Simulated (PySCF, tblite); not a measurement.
# C2H7N: deprotonation, NMR shifts, part 2 of 3

tblite 0.8.0 and PySCF 2.14.0. Atoms count from 0. The steps go on from the part before.

## 13. Single point (C2H7N): wB97X-D3(BJ)/ma-def2-TZVP in methanol

Geometry: PBE0-D3(BJ)/ma-def2-SVP.

What the job is given:

```
{"job": {"kind": "sp", "xc": "wB97X", "basis": "ma-def2-TZVP", "d3": "d3bj", "grid": 2, "solvent": "methanol"}, "charge": 0, "multiplicity": 1}
C      1.203534     0.151831     0.110065
N     -0.008169     0.184522    -0.668744
C     -1.209289    -0.054738     0.089675
H      1.360794    -0.796921     0.669778
H      1.192476     0.968258     0.851257
H      2.076981     0.313663    -0.539056
H      0.052853    -0.449089    -1.459975
H     -1.210164    -1.014634     0.652463
H     -2.085340    -0.049277    -0.575912
H     -1.353856     0.753828     0.825405
```

Standard output:

```text
final grid: 71016 points
cycle   1  E = -135.2872780781  dE = -4.921e-04  |g| = 1.205e-02  |ddm| = 1.997e-01
cycle   2  E = -135.2873373016  dE = -5.922e-05  |g| = 8.372e-03  |ddm| = 6.693e-02
cycle   3  E = -135.2873548610  dE = -1.756e-05  |g| = 2.522e-03  |ddm| = 1.658e-02
cycle   4  E = -135.2873599515  dE = -5.090e-06  |g| = 8.677e-04  |ddm| = 1.863e-02
cycle   5  E = -135.2873605735  dE = -6.220e-07  |g| = 2.301e-04  |ddm| = 6.101e-03
cycle   6  E = -135.2873606091  dE = -3.556e-08  |g| = 8.210e-05  |ddm| = 4.804e-04
cycle   7  E = -135.2873606161  dE = -7.054e-09  |g| = 1.069e-05  |ddm| = 3.454e-04
converged SCF energy = -135.2873606161
```

Wall time 5.9 s (1 thread of Intel Xeon Platinum 8488C, shared host); peak memory 0.62 GiB.

## 14. Single point (C2H6N−, C[N-]C, multiplicity 1): wB97X-D3(BJ)/ma-def2-TZVP in methanol

Geometry: PBE0-D3(BJ)/ma-def2-SVP.

What the job is given:

```
{"job": {"kind": "sp", "xc": "wB97X", "basis": "ma-def2-TZVP", "d3": "d3bj", "grid": 2, "solvent": "methanol"}, "charge": -1, "multiplicity": 1}
C      1.133512     0.211721     0.083736
N     -0.046738     0.603117    -0.557780
C     -1.144197     0.006858     0.072355
H      1.329428    -0.916048     0.095682
H      1.195841     0.483681     1.193775
H      2.034345     0.663471    -0.382974
H     -1.135877    -1.137936     0.083321
H     -2.106493     0.291182    -0.403617
H     -1.265086     0.262232     1.181529
```

Standard output:

```text
final grid: 65640 points
cycle   1  E = -134.7324181588  dE = -4.187e-03  |g| = 5.480e-02  |ddm| = 5.105e-01
cycle   2  E = -134.7329241029  dE = -5.059e-04  |g| = 5.603e-02  |ddm| = 1.876e-01
cycle   3  E = -134.7336313247  dE = -7.072e-04  |g| = 7.821e-03  |ddm| = 5.839e-02
cycle   4  E = -134.7337251832  dE = -9.386e-05  |g| = 3.873e-03  |ddm| = 6.574e-02
cycle   5  E = -134.7337382683  dE = -1.309e-05  |g| = 1.102e-03  |ddm| = 1.904e-02
cycle   6  E = -134.7337399854  dE = -1.717e-06  |g| = 3.002e-04  |ddm| = 5.696e-03
cycle   7  E = -134.7337401161  dE = -1.307e-07  |g| = 5.101e-05  |ddm| = 2.079e-03
cycle   8  E = -134.7337401198  dE = -3.721e-09  |g| = 1.489e-05  |ddm| = 3.403e-04
converged SCF energy = -134.7337401198
```

Run time: 5.2 s. Hardware: 1 thread of Intel Xeon Platinum 8488C, shared host; peak memory 0.59 GiB.

## 15. Single point (C₂H₇N): wB97X-D3(BJ)/ma-def2-TZVP in tetrahydrofuran

Geometry: PBE0-D3(BJ)/ma-def2-SVP.

What the job is given:

```
{"job": {"kind": "sp", "xc": "wB97X", "basis": "ma-def2-TZVP", "d3": "d3bj", "grid": 2, "solvent": "tetrahydrofuran"}, "charge": 0, "multiplicity": 1}
C      1.203534     0.151831     0.110065
N     -0.008169     0.184522    -0.668744
C     -1.209289    -0.054738     0.089675
H      1.360794    -0.796921     0.669778
H      1.192476     0.968258     0.851257
H      2.076981     0.313663    -0.539056
H      0.052853    -0.449089    -1.459975
H     -1.210164    -1.014634     0.652463
H     -2.085340    -0.049277    -0.575912
H     -1.353856     0.753828     0.825405
```

Standard output:

```text
final grid: 71016 points
cycle   1  E = -135.2864358285  dE = -3.358e-04  |g| = 1.014e-02  |ddm| = 1.674e-01
cycle   2  E = -135.2864735587  dE = -3.773e-05  |g| = 7.175e-03  |ddm| = 5.112e-02
cycle   3  E = -135.2864857827  dE = -1.222e-05  |g| = 1.979e-03  |ddm| = 1.265e-02
cycle   4  E = -135.2864887611  dE = -2.978e-06  |g| = 7.097e-04  |ddm| = 1.306e-02
cycle   5  E = -135.2864891834  dE = -4.223e-07  |g| = 1.838e-04  |ddm| = 4.750e-03
cycle   6  E = -135.2864892064  dE = -2.299e-08  |g| = 6.729e-05  |ddm| = 3.793e-04
cycle   7  E = -135.2864892112  dE = -4.733e-09  |g| = 8.966e-06  |ddm| = 2.974e-04
converged SCF energy = -135.2864892112
```

It took 5.8 s on 1 thread of Intel Xeon Platinum 8488C, shared host; peak memory 0.61 GiB.

## 16. Single point (C₂H₆N−, C[N-]C, multiplicity 1): wB97X-D3(BJ)/ma-def2-TZVP in tetrahydrofuran

Geometry: PBE0-D3(BJ)/ma-def2-SVP.

What the job is given:

```
{"job": {"kind": "sp", "xc": "wB97X", "basis": "ma-def2-TZVP", "d3": "d3bj", "grid": 2, "solvent": "tetrahydrofuran"}, "charge": -1, "multiplicity": 1}
C      1.133512     0.211721     0.083736
N     -0.046738     0.603117    -0.557780
C     -1.144197     0.006858     0.072355
H      1.329428    -0.916048     0.095682
H      1.195841     0.483681     1.193775
H      2.034345     0.663471    -0.382974
H     -1.135877    -1.137936     0.083321
H     -2.106493     0.291182    -0.403617
H     -1.265086     0.262232     1.181529
```

Standard output:

```text
final grid: 65640 points
cycle   1  E = -134.7205294134  dE = -3.086e-03  |g| = 4.842e-02  |ddm| = 4.569e-01
cycle   2  E = -134.7208547526  dE = -3.253e-04  |g| = 5.020e-02  |ddm| = 1.584e-01
cycle   3  E = -134.7214181550  dE = -5.634e-04  |g| = 6.318e-03  |ddm| = 5.281e-02
cycle   4  E = -134.7214775296  dE = -5.937e-05  |g| = 3.204e-03  |ddm| = 5.126e-02
cycle   5  E = -134.7214869469  dE = -9.417e-06  |g| = 9.001e-04  |ddm| = 1.583e-02
cycle   6  E = -134.7214882058  dE = -1.259e-06  |g| = 2.678e-04  |ddm| = 4.284e-03
cycle   7  E = -134.7214883165  dE = -1.106e-07  |g| = 4.789e-05  |ddm| = 1.807e-03
cycle   8  E = -134.7214883198  dE = -3.355e-09  |g| = 1.344e-05  |ddm| = 3.273e-04
converged SCF energy = -134.7214883198
```

Wall time 5.2 s (1 thread of Intel Xeon Platinum 8488C, shared host); peak memory 0.59 GiB.

## 17. Geometry optimisation with GFN2-xTB

This step treats C₂H₆N−, `[CH2-]NC`.

What the job is given:

```
{"job": {"kind": "relax", "xc": "GFN2-xTB", "basis": "xTB"}, "charge": -1, "multiplicity": 1}
C      1.219800     0.145700     0.104800
N     -0.018900     0.193200    -0.691800
C     -1.191800    -0.062400     0.092900
H      1.190000     0.982900     0.830700
H      2.073800     0.309800    -0.527700
H      0.041900    -0.450800    -1.468800
H     -1.209700    -1.008800     0.641500
H     -2.073900    -0.040300    -0.570900
H     -1.344800     0.747000     0.824200
```

Standard output:

```text
step      E/eV     max force
  0    -280.29962    3.200
  1    -280.50031    1.589
  2    -280.57019    0.324
  3    -280.57754    0.250
  4    -280.58615    0.189
  5    -280.58880    0.127
  6    -280.59005    0.090
  7    -280.59090    0.094
  8    -280.59181    0.097
  9    -280.59242    0.077
 10    -280.59271    0.038
 11    -280.59282    0.029
 12    -280.59287    0.020
 13    -280.59291    0.013
 14    -280.59292    0.009
```

Along the way:

```csv
step,energy from step 0 (eV),largest force (eV/Å)
0,0.0000,3.1997
1,-0.2007,1.5887
2,-0.2706,0.3245
3,-0.2779,0.2502
4,-0.2865,0.1887
5,-0.2892,0.1273
6,-0.2904,0.0898
7,-0.2913,0.0938
8,-0.2922,0.0966
9,-0.2928,0.0774
10,-0.2931,0.0378
11,-0.2932,0.0293
12,-0.2933,0.0201
13,-0.2933,0.0133
14,-0.2933,0.0093
```

Distances of close pairs at the start and the end, largest changes first:

```
 bond  before (Å)  after (Å)  change (Å)
C0–N1       1.474      1.555      +0.081
C0–H4       1.075      1.144      +0.069
C0–H3       1.108      1.146      +0.037
C2–H6       1.094      1.114      +0.020
N1–H5       1.011      1.025      +0.014
C2–H8       1.102      1.095      -0.006
N1–C2       1.434      1.437      +0.002
C2–H7       1.104      1.104      +0.000
```

The next job starts from the end point, and lists it.

## 18. Infrared spectrum with GFN2-xTB

What the job is given:

```
{"job": {"kind": "ir", "xc": "GFN2-xTB", "basis": "xTB"}, "charge": -1, "multiplicity": 1}
C      1.230319     0.066595     0.176127
N     -0.033929     0.248861    -0.710228
C     -1.206362    -0.044732     0.066371
H      1.195878     1.007339     0.829527
H      2.058542     0.331295    -0.567752
H      0.055215    -0.475019    -1.429906
H     -1.178164    -1.012285     0.618481
H     -2.111027    -0.047823    -0.567040
H     -1.324323     0.742121     0.819239
```

Standard output:

```text
mode    cm-1     km/mol
  1     176.2      8.81
  2     220.7      1.30
  3     351.3     12.17
  4     828.1     40.01
  5     895.6     27.84
  6    1025.6     18.24
  7    1054.4     13.60
  8    1105.6     16.53
  9    1214.2     41.94
 10    1264.6     13.04
 11    1388.8      7.42
 12    1405.2     59.30
 13    1493.1      5.61
 14    1521.8      3.05
 15    1531.6     84.50
 16    2340.5    868.09
 17    2407.6    516.95
 18    2632.6    281.01
 19    2803.4    241.08
 20    2925.6    111.57
 21    3214.5    140.80
ZPE 190.212  H(298)-E 204.746  G(298)-E 122.807 kJ/mol  S 274.82 J/(mol K)
```

Which atoms move in the most intense modes:

| cm⁻¹ | km/mol | atoms |
| --- | --- | --- |
| 1405 | 59.3 | H7 35 %, H6 28 %, H8 24 %, C2 12 % |
| 1532 | 84.5 | H4 45 %, H3 45 % |
| 2340 | 868.1 | H3 56 %, H4 35 % |
| 2408 | 517.0 | H4 59 %, H3 37 % |
| 2633 | 281.0 | H6 91 % |
| 2803 | 241.1 | H7 91 % |
| 2926 | 111.6 | H8 93 % |
| 3214 | 140.8 | H5 94 % |

## 19. Optimising the geometry at PBE0-D3(BJ)/ma-def2-SVP

This step treats C₂H₆N−, `[CH2-]NC`.

Settings changed since step 18:

```diff
@@ -1,2 +1,2 @@
-{"job": {"kind": "ir", "xc": "GFN2-xTB", "basis": "xTB"}, "charge": -1, "multiplicity": 1}
+{"job": {"xc": "PBE0", "basis": "ma-def2-SVP", "d3": "d3bj", "grid": 1, "kind": "geom"}, "charge": -1, "multiplicity": 1}
 C      1.230319     0.066595     0.176127
```

Standard output:

```text
step   0  E = -134.22394435  max force = 0.022488
step   1  E = -134.22640784  max force = 0.011317
step   2  E = -134.22713651  max force = 0.004719
step   3  E = -134.22731092  max force = 0.001614
step   4  E = -134.22736095  max force = 0.000683
step   5  E = -134.22738965  max force = 0.000798
step   6  E = -134.22741182  max force = 0.000705
step   7  E = -134.22743653  max force = 0.000589
step   8  E = -134.22746571  max force = 0.000718
step   9  E = -134.22753730  max force = 0.002344
step  10  E = -134.22760408  max force = 0.001622
step  11  E = -134.22782981  max force = 0.001275
step  12  E = -134.22808876  max force = 0.001973
step  13  E = -134.22831030  max force = 0.001176
step  14  E = -134.22932703  max force = 0.004982
step  15  E = -134.23000003  max force = 0.008469
step  16  E = -134.23074519  max force = 0.006401
step  17  E = -134.23138867  max force = 0.003009
step  18  E = -134.23154376  max force = 0.001954
step  19  E = -134.23161491  max force = 0.000705
step  20  E = -134.23162879  max force = 0.000475
step  21  E = -134.23163364  max force = 0.000417
optimisation converged
```

It took 42 s on 1 thread of Intel Xeon Platinum 8488C, shared host.

Relaxation path:

```csv
step,energy from step 0 (eV),largest force component (eV/Å)
0,0.0000,1.1564
1,-0.0670,0.5819
2,-0.0869,0.2427
3,-0.0916,0.0830
4,-0.0930,0.0351
5,-0.0938,0.0410
6,-0.0944,0.0363
7,-0.0950,0.0303
8,-0.0958,0.0369
9,-0.0978,0.1205
10,-0.0996,0.0834
11,-0.1057,0.0656
12,-0.1128,0.1015
13,-0.1188,0.0605
14,-0.1465,0.2562
15,-0.1648,0.4355
16,-0.1851,0.3292
17,-0.2026,0.1547
18,-0.2068,0.1005
19,-0.2087,0.0363
20,-0.2091,0.0244
21,-0.2092,0.0214
```

Distances of close pairs at the start and the end, largest changes first:

```
 bond  before (Å)  after (Å)  change (Å)
C0–N1       1.555      1.451      -0.104
C0–H3       1.146      1.108      -0.037
C0–H4       1.144      1.118      -0.026
C2–H7       1.104      1.114      +0.010
C2–H8       1.095      1.104      +0.009
C2–H6       1.114      1.120      +0.005
N1–H5       1.025      1.027      +0.003
N1–C2       1.437      1.436      -0.000
```

The end geometry stands in the next job.

| at the end point | value |
| --- | --- |
| point group (found at 0.08 Å tolerance) | C1 |
| rotational constants (GHz, main isotopes) | 40.302, 9.464, 8.558 |

## 20. Harmonic vibrations (C₂H₆N−, [CH2-]NC, multiplicity 1): PBE0-D3(BJ)/ma-def2-SVP

What the job is given:

```
{"job": {"xc": "PBE0", "basis": "ma-def2-SVP", "d3": "d3bj", "grid": 2, "kind": "hessian"}, "charge": -1, "multiplicity": 1}
C      1.154549     0.441915     0.164637
N     -0.069762     0.373866    -0.610514
C     -1.229514    -0.043410     0.126980
H      1.835000     1.228549    -0.218571
H      1.700920    -0.532975     0.210328
H     -0.024092    -0.194362    -1.465063
H     -1.145960    -1.056685     0.595800
H     -2.128561    -0.058654    -0.530602
H     -1.405148     0.661930     0.958328
```

Standard output:

```text
coarse grid: 6960 points
cycle   1  E = -134.1037400678  dE =  1.249e-01  |g| = 5.566e-01  |ddm| = 2.888e+00
cycle   2  E = -133.2096711244  dE =  8.941e-01  |g| = 1.407e+00  |ddm| = 5.004e+01
cycle   3  E = -134.1995795980  dE = -9.899e-01  |g| = 2.109e-01  |ddm| = 4.973e+01
cycle   4  E = -134.2129306196  dE = -1.335e-02  |g| = 9.637e-02  |ddm| = 8.269e-01
cycle   5  E = -134.2155783038  dE = -2.648e-03  |g| = 3.358e-02  |ddm| = 3.522e-01
cycle   6  E = -134.2158689830  dE = -2.907e-04  |g| = 1.079e-02  |ddm| = 2.067e-01
cycle   7  E = -134.2158940616  dE = -2.508e-05  |g| = 2.519e-03  |ddm| = 1.416e-02
cycle   8  E = -134.2158955907  dE = -1.529e-06  |g| = 6.849e-04  |ddm| = 1.311e-02
final grid: 65640 points
cycle   9  E = -134.2316582135  dE = -9.094e-06  |g| = 6.247e-03  |ddm| = 5.819e-02
cycle  10  E = -134.2316405000  dE =  1.771e-05  |g| = 1.005e-02  |ddm| = 5.463e-02
cycle  11  E = -134.2316690733  dE = -2.857e-05  |g| = 9.824e-04  |ddm| = 4.093e-02
cycle  12  E = -134.2316693282  dE = -2.549e-07  |g| = 1.191e-04  |ddm| = 3.400e-03
cycle  13  E = -134.2316693323  dE = -4.128e-09  |g| = 4.894e-05  |ddm| = 1.211e-03
cycle  14  E = -134.2316693329  dE = -6.291e-10  |g| = 2.013e-05  |ddm| = 2.836e-04
cycle  15  E = -134.2316693331  dE = -1.410e-10  |g| = 2.598e-06  |ddm| = 2.172e-04
cycle  16  E = -134.2316693331  dE = -1.035e-11  |g| = 9.275e-07  |ddm| = 1.027e-04
converged SCF energy = -134.2316693331

mode    cm-1
  1     245.3
  2     255.2
  3     430.8
  4     651.2
  5     769.0
  6     946.1
  7    1103.0
  8    1139.5
  9    1172.2
 10    1211.0
 11    1383.5
 12    1407.6
 13    1435.3
 14    1457.6
 15    1478.1
 16    2862.7
 17    2886.1
 18    2946.8
 19    3018.9
 20    3076.6
 21    3331.4
ZPE 198.627  H(298)-E 212.832  G(298)-E 132.069 kJ/mol  S 270.88 J/(mol K)
```

Wall time 78 s (1 thread of Intel Xeon Platinum 8488C, shared host); peak memory 1.2 GiB.

Zero-point energy 198.63 kJ/mol (xTB gave 190.21).

## 21. Single point (C₂H₆N−, [CH2-]NC, multiplicity 1): wB97X-D3(BJ)/ma-def2-TZVP

Geometry: PBE0-D3(BJ)/ma-def2-SVP.

Settings changed since step 20:

```diff
@@ -1,2 +1,2 @@
-{"job": {"xc": "PBE0", "basis": "ma-def2-SVP", "d3": "d3bj", "grid": 2, "kind": "hessian"}, "charge": -1, "multiplicity": 1}
+{"job": {"kind": "sp", "xc": "wB97X", "basis": "ma-def2-TZVP", "d3": "d3bj", "grid": 2}, "charge": -1, "multiplicity": 1}
 C      1.154549     0.441915     0.164637
```

Standard output:

```text
coarse grid: 6960 points
cycle   1  E = -134.5277971153  dE =  1.531e-01  |g| = 4.848e-01  |ddm| = 1.981e+00
cycle   2  E = -134.5325256028  dE = -4.728e-03  |g| = 5.515e-01  |ddm| = 4.037e+00
cycle   3  E = -134.6106685013  dE = -7.814e-02  |g| = 3.311e-02  |ddm| = 2.855e+00
cycle   4  E = -134.6112395084  dE = -5.710e-04  |g| = 1.690e-02  |ddm| = 2.387e-01
cycle   5  E = -134.6113814082  dE = -1.419e-04  |g| = 8.642e-03  |ddm| = 1.149e-01
cycle   6  E = -134.6114271478  dE = -4.574e-05  |g| = 2.812e-03  |ddm| = 6.712e-02
cycle   7  E = -134.6114415982  dE = -1.445e-05  |g| = 1.160e-03  |ddm| = 4.249e-02
cycle   8  E = -134.6114446264  dE = -3.028e-06  |g| = 4.410e-04  |ddm| = 1.956e-02
final grid: 65640 points
cycle   9  E = -134.6007991801  dE = -2.595e-05  |g| = 2.048e-03  |ddm| = 2.456e-02
cycle  10  E = -134.6007999684  dE = -7.882e-07  |g| = 1.608e-03  |ddm| = 6.888e-03
cycle  11  E = -134.6008006226  dE = -6.542e-07  |g| = 2.794e-04  |ddm| = 2.655e-03
cycle  12  E = -134.6008006980  dE = -7.537e-08  |g| = 1.668e-04  |ddm| = 2.455e-03
cycle  13  E = -134.6008007194  dE = -2.139e-08  |g| = 6.455e-05  |ddm| = 1.117e-03
cycle  14  E = -134.6008007324  dE = -1.301e-08  |g| = 2.893e-05  |ddm| = 1.487e-03
cycle  15  E = -134.6008007350  dE = -2.616e-09  |g| = 1.484e-05  |ddm| = 7.035e-04
converged SCF energy = -134.6008007350
```

Run time: 5.6 s. Hardware: 1 thread of Intel Xeon Platinum 8488C, shared host; peak memory 0.56 GiB.

## 22. Single point (C₂H₆N radical): wB97X-D3(BJ)/ma-def2-TZVP

Geometry: PBE0-D3(BJ)/ma-def2-SVP, that of another charge or spin state.

Settings changed since step 21:

```diff
@@ -1,2 +1,2 @@
-{"job": {"kind": "sp", "xc": "wB97X", "basis": "ma-def2-TZVP", "d3": "d3bj", "grid": 2}, "charge": -1, "multiplicity": 1}
+{"job": {"kind": "sp", "xc": "wB97X", "basis": "ma-def2-TZVP", "d3": "d3bj", "grid": 2}, "charge": 0, "multiplicity": 2}
 C      1.154549     0.441915     0.164637
```

Standard output:

```text
final grid: 65640 points
cycle   1  E = -134.5635435879  dE = -4.195e-02  |g| = 2.328e-01  |ddm| = 6.605e-01
cycle   2  E = -134.5777891877  dE = -1.425e-02  |g| = 1.553e-01  |ddm| = 2.418e-01
cycle   3  E = -134.5896920890  dE = -1.190e-02  |g| = 1.161e-02  |ddm| = 1.128e-01
cycle   4  E = -134.5898426396  dE = -1.506e-04  |g| = 7.452e-03  |ddm| = 2.099e-02
cycle   5  E = -134.5898933178  dE = -5.068e-05  |g| = 1.832e-03  |ddm| = 1.186e-02
cycle   6  E = -134.5898994623  dE = -6.144e-06  |g| = 6.869e-04  |ddm| = 4.877e-03
cycle   7  E = -134.5899003452  dE = -8.829e-07  |g| = 3.200e-04  |ddm| = 1.582e-03
cycle   8  E = -134.5899006367  dE = -2.915e-07  |g| = 1.645e-04  |ddm| = 7.784e-04
cycle   9  E = -134.5899007890  dE = -1.522e-07  |g| = 8.710e-05  |ddm| = 6.297e-04
cycle  10  E = -134.5899008562  dE = -6.726e-08  |g| = 3.334e-05  |ddm| = 5.599e-04
cycle  11  E = -134.5899008647  dE = -8.536e-09  |g| = 1.139e-05  |ddm| = 2.131e-04
converged SCF energy = -134.5899008647
```

It took 9.3 s on 1 thread of Intel Xeon Platinum 8488C, shared host; peak memory 0.58 GiB.

## 23. Single point (C2H6N−, [CH2-]NC, multiplicity 1): wB97X-D3(BJ)/ma-def2-TZVP in methanol

Geometry: PBE0-D3(BJ)/ma-def2-SVP.

Settings changed since step 22:

```diff
@@ -1,2 +1,2 @@
-{"job": {"kind": "sp", "xc": "wB97X", "basis": "ma-def2-TZVP", "d3": "d3bj", "grid": 2}, "charge": 0, "multiplicity": 2}
+{"job": {"kind": "sp", "xc": "wB97X", "basis": "ma-def2-TZVP", "d3": "d3bj", "grid": 2, "solvent": "methanol"}, "charge": -1, "multiplicity": 1}
 C      1.154549     0.441915     0.164637
```

Standard output:

```text
final grid: 65640 points
cycle   1  E = -134.7049363359  dE = -6.009e-03  |g| = 5.285e-02  |ddm| = 8.823e-01
cycle   2  E = -134.7057766020  dE = -8.403e-04  |g| = 4.271e-02  |ddm| = 2.959e-01
cycle   3  E = -134.7062799448  dE = -5.033e-04  |g| = 8.144e-03  |ddm| = 7.285e-02
cycle   4  E = -134.7063567735  dE = -7.683e-05  |g| = 3.447e-03  |ddm| = 1.043e-01
cycle   5  E = -134.7063636284  dE = -6.855e-06  |g| = 1.148e-03  |ddm| = 2.176e-02
cycle   6  E = -134.7063649614  dE = -1.333e-06  |g| = 4.397e-04  |ddm| = 5.854e-03
cycle   7  E = -134.7063653288  dE = -3.674e-07  |g| = 1.826e-04  |ddm| = 3.028e-03
cycle   8  E = -134.7063653783  dE = -4.952e-08  |g| = 6.597e-05  |ddm| = 1.019e-03
cycle   9  E = -134.7063653866  dE = -8.328e-09  |g| = 1.882e-05  |ddm| = 4.828e-04
converged SCF energy = -134.7063653866
```

Wall time 5.5 s (1 thread of Intel Xeon Platinum 8488C, shared host); peak memory 0.59 GiB.

## 24. Single point (C2H6N−, [CH2-]NC, multiplicity 1): wB97X-D3(BJ)/ma-def2-TZVP in tetrahydrofuran

Geometry: PBE0-D3(BJ)/ma-def2-SVP.

Settings changed since step 23:

```diff
@@ -1,2 +1,2 @@
-{"job": {"kind": "sp", "xc": "wB97X", "basis": "ma-def2-TZVP", "d3": "d3bj", "grid": 2, "solvent": "methanol"}, "charge": -1, "multiplicity": 1}
+{"job": {"kind": "sp", "xc": "wB97X", "basis": "ma-def2-TZVP", "d3": "d3bj", "grid": 2, "solvent": "tetrahydrofuran"}, "charge": -1, "multiplicity": 1}
 C      1.154549     0.441915     0.164637
```

Standard output:

```text
final grid: 65640 points
cycle   1  E = -134.6921808124  dE = -4.476e-03  |g| = 4.701e-02  |ddm| = 8.058e-01
cycle   2  E = -134.6927741880  dE = -5.934e-04  |g| = 3.842e-02  |ddm| = 2.560e-01
cycle   3  E = -134.6931789147  dE = -4.047e-04  |g| = 6.780e-03  |ddm| = 6.705e-02
cycle   4  E = -134.6932302357  dE = -5.132e-05  |g| = 2.925e-03  |ddm| = 8.732e-02
cycle   5  E = -134.6932351937  dE = -4.958e-06  |g| = 8.863e-04  |ddm| = 2.008e-02
cycle   6  E = -134.6932360038  dE = -8.101e-07  |g| = 3.418e-04  |ddm| = 5.237e-03
cycle   7  E = -134.6932362064  dE = -2.026e-07  |g| = 1.363e-04  |ddm| = 2.291e-03
cycle   8  E = -134.6932362335  dE = -2.705e-08  |g| = 5.134e-05  |ddm| = 6.919e-04
cycle   9  E = -134.6932362386  dE = -5.109e-09  |g| = 1.572e-05  |ddm| = 3.377e-04
converged SCF energy = -134.6932362386
```

It took 5.5 s on 1 thread of Intel Xeon Platinum 8488C, shared host; peak memory 0.59 GiB.

(Continued in part 3 of 3.)
